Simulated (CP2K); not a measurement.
# AM1 run of CH2AlN (SMILES N#[C][AlH2])

What is the vertical ionisation energy of CH2AlN at AM1? 

The calculation is run with CP2K 2026.2.

5 further runs of the same task are left out: 4 that didn't finish, 1 set aside as unsound or not needed. Runs told in other sessions of the task aren't counted.

### Step 1. The structure to begin with

CH2AlN: 5 atoms, total charge 0, spin state singlet. As SMILES, `N#[C][AlH2]`. The shape is that of a PBE0-D4/def2-TZVP optimisation.

Bond lengths: N1–C2 1.154 Å, C2–Al3 1.938 Å, Al3–H4 1.573 Å, Al3–H5 1.572 Å. Angles: N1–C2–Al3 180.0°, C2–Al3–H4 117.0°, C2–Al3–H5 117.0°, H4–Al3–H5 126.1°.

### Step 2. The energy at AM1

File molecule.xyz:

```xyz
5

N      1.382300    -1.346000     1.394200
C      0.714200    -0.698000     0.711800
Al    -0.407200     0.390000    -0.434600
H     -1.629700    -0.322900    -1.120200
H     -0.009700     1.903200    -0.592600
```

File mol.inp:

```
&GLOBAL
   PROJECT_NAME mol
   RUN_TYPE ENERGY
   PRINT_LEVEL MEDIUM
&END GLOBAL

&FORCE_EVAL
   METHOD QUICKSTEP
   &DFT
      # Quickstep
      &QS
         METHOD AM1
         EPS_DEFAULT 1.0E-10
         &SE
            &COULOMB
               CUTOFF [angstrom] 50
               RC_RANGE [angstrom] 0
            &END COULOMB
            &EXCHANGE
               CUTOFF [angstrom] 50
               RC_RANGE [angstrom] 0
            &END EXCHANGE
         &END SE
      &END QS
      # isolated system
      &POISSON
         PERIODIC NONE
         POISSON_SOLVER ANALYTIC
      &END POISSON
      &SCF
         SCF_GUESS ATOMIC
         EPS_SCF 1.0E-07
         MAX_SCF 50
         &OT
            MINIMIZER DIIS
            PRECONDITIONER FULL_ALL
         &END OT
         &OUTER_SCF
            EPS_SCF 1.0E-07
            MAX_SCF 8
         &END OUTER_SCF
      &END SCF
      # extra output
      &PRINT
         &MOMENTS
            PERIODIC F
            REFERENCE COM
            MAX_MOMENT 1
         &END MOMENTS
         &MO_CUBES
            NLUMO 5
            NHOMO -1
            WRITE_CUBE F
         &END MO_CUBES
         &HIRSHFELD OFF
         &END HIRSHFELD
      &END PRINT
   &END DFT
   # structure
   &SUBSYS
      # vacuum box
      &CELL
         ABC 11 11.2 10.5
         PERIODIC NONE
      &END CELL
      &TOPOLOGY
         COORD_FILE_NAME molecule.xyz
         COORD_FILE_FORMAT XYZ
         &CENTER_COORDINATES
         &END CENTER_COORDINATES
      &END TOPOLOGY
   &END SUBSYS
&END FORCE_EVAL
```

The run is started by

```bash
OMP_NUM_THREADS=1 cp2k.psmp mol.inp > mol.out
```

Standard output:

```text
CP2K| version string:                                       CP2K version 2026.2
[...]
 GLOBAL| Method name                                                        CP2K
[...]
 GLOBAL| Run type                                                         ENERGY
[...]
                             - Atoms:                                          5
[...]
                             - Spherical basis functions:                     14
[...]
 Number of electrons:                                                         14
[...]
     1 OT DIIS     0.15E+00    0.0     0.37446710       -12.6208509937 -1.26E+01
[...]
    41 OT DIIS     0.15E+00    0.0     0.00000008       -15.1025531201 -1.37E-13
  *** SCF run converged in    41 steps ***
  Core-core repulsion energy [eV]:                            448.91497171686149
  Core Hamiltonian energy [eV]:                              -635.42951525498802
  Two-electron integral energy [eV]:                         -448.89365325447983
  Electronic energy [eV]:                                    -859.87634188222785
  Total energy [eV]:                                         -410.96137016536647
  Atomic reference energy [eV]:                               412.71356571018049
  Heat of formation [kcal/mol]:                                40.40659237343168
[...]
 SE_DIPOLE| Moment [Debye]          1.75466676      -1.70244292       1.79312019
 SE_DIPOLE| Derivative [a.u.]       0.00000000       0.00000000       0.00000000
 *** WARNING in qs_scf_post_se.F:140 :: Printing of MO cube files not ***
 *** implemented for Semi-Empirical method.                           ***
 ENERGY| Total FORCE_EVAL ( QS ) energy [hartree]            -15.102553120110782
[...]
```

Run time: 0.96 s. Hardware: 1 thread of Intel Xeon 6975P-C (Granite Rapids), shared host; peak memory 0.19 GiB.

### Step 3. The doublet cation at the same level

molecule.xyz is that of step 2.

File mol.inp:

```
&GLOBAL
 PROJECT_NAME mol
 RUN_TYPE ENERGY
 PRINT_LEVEL MEDIUM
&END

&FORCE_EVAL
 METHOD QS
 &DFT
  CHARGE 1
  MULTIPLICITY 2
  LSD T
  &QS
   METHOD AM1
   EPS_DEFAULT 1.0E-10
   &SE
    &COULOMB
     CUTOFF [angstrom] 50
     RC_RANGE [angstrom] 0
    &END
    &EXCHANGE
     CUTOFF [angstrom] 50
     RC_RANGE [angstrom] 0
    &END
   &END
  &END
  &POISSON
   PERIODIC NONE
   POISSON_SOLVER ANALYTIC
  &END
  &SCF
   SCF_GUESS ATOMIC
   EPS_SCF 1.0E-07
   MAX_SCF 50
   &OT ON
    MINIMIZER DIIS
    PRECONDITIONER FULL_ALL
   &END
   &OUTER_SCF
    EPS_SCF 1.0E-07
    MAX_SCF 8
   &END
  &END
  # extra output
  &PRINT
   &MOMENTS
    PERIODIC F
    REFERENCE COM
    MAX_MOMENT 1
   &END
   &MO_CUBES
    NLUMO 5
    NHOMO -1
    WRITE_CUBE F
   &END
   &HIRSHFELD OFF
   &END
  &END
 &END
 # structure
 &SUBSYS
  # box in angstrom
  &CELL
   ABC [angstrom] 11 11.2 10.5
   PERIODIC NONE
  &END
  &TOPOLOGY
   COORD_FILE_NAME molecule.xyz
   COORD_FILE_FORMAT XYZ
   &CENTER_COORDINATES
   &END
  &END
 &END
&END
```

The run is started by

```bash
OMP_NUM_THREADS=1 cp2k.psmp mol.inp > mol.out
```

Standard output:

```text
CP2K| version string:                                       CP2K version 2026.2
[...]
 GLOBAL| Method name                                                        CP2K
[...]
 GLOBAL| Run type                                                         ENERGY
[...]
                             - Atoms:                                          5
[...]
                             - Spherical basis functions:                     14
[...]
 Number of electrons:                                                          7
[...]
     1 OT DIIS     0.15E+00    0.0     0.19407633       -12.3589156556 -1.24E+01
[...]
    11 OT DIIS     0.15E+00    0.0     0.00000005       -14.6935323209 -2.01E-12
  *** SCF run converged in    11 steps ***
  Core-core repulsion energy [eV]:                            448.91497171686149
  Core Hamiltonian energy [eV]:                              -611.80070146947401
  Two-electron integral energy [eV]:                         -473.89123688140700
  Electronic energy [eV]:                                    -848.74631991017748
  Total energy [eV]:                                         -399.83134819331599
  Atomic reference energy [eV]:                               412.71356571018049
  Heat of formation [kcal/mol]:                               297.07101676546318
[...]
 SE_DIPOLE| Moment [Debye]          4.85095800      -4.70485130       4.95798624
 SE_DIPOLE| Derivative [a.u.]       0.00000000       0.00000000       0.00000000
 *** WARNING in qs_scf_post_se.F:140 :: Printing of MO cube files not ***
 *** implemented for Semi-Empirical method.                           ***
 ENERGY| Total FORCE_EVAL ( QS ) energy [hartree]            -14.693532320921666
[...]
```

Run time: 1.3 s. Hardware: 1 thread of Intel Xeon 6975P-C (Granite Rapids), shared host; peak memory 0.19 GiB.

### Step 4. Results

Level: AM1.

| quantity | value |
| --- | --- |
| singlet CH2AlN: total energy | -15.10255 Eh |
| singlet CH2AlN: dipole moment | 3.03 D |
| singlet CH2AlN: heat of formation | 40.4 kcal/mol |
| doublet cation: total energy | -14.69353 Eh |
| doublet cation: heat of formation | 297.1 kcal/mol |
| vertical ionisation energy (to the doublet cation) | 11.130 eV |

Removing an electron at fixed nuclei costs 11.13 eV (257 kcal/mol).
